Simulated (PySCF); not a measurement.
SMILES CC(C)=O (B3LYP/def2-SVP optimised geometry):

```
10

C      0.064     0.321     0.000
C     -0.465    -0.395    -1.231
C     -0.062     0.186    -2.577
O     -1.167    -1.377    -1.146
H     -0.255     1.377     0.000
H      1.167     0.321     0.000
H     -0.305    -0.177     0.906
H     -0.498    -0.415    -3.386
H     -0.406     1.231    -2.663
H      1.036     0.203    -2.676
```

Method: B3LYP/def2-TZVP (PySCF).

What are the frontier orbital energies and the dipole moment?

HOMO-2 -10.47 eV, HOMO-1 -9.78 eV, HOMO -7.01 eV, LUMO -0.67 eV, LUMO+1 0.61 eV; dipole moment 2.98 D.

On the same geometry PySCF with PBE/def2-TZVP gives HOMO-2 -9.14 eV, HOMO-1 -8.62 eV, HOMO -5.63 eV, LUMO -1.57 eV, LUMO+1 0.20 eV; dipole moment 2.84 D.

Meta-Löwdin charges at B3LYP/def2-TZVP: C1 -0.37, C2 0.40, C3 -0.37, O4 -0.42, H5 0.13, H6 0.13, H7 0.13, H8 0.13, H9 0.13, H10 0.13.
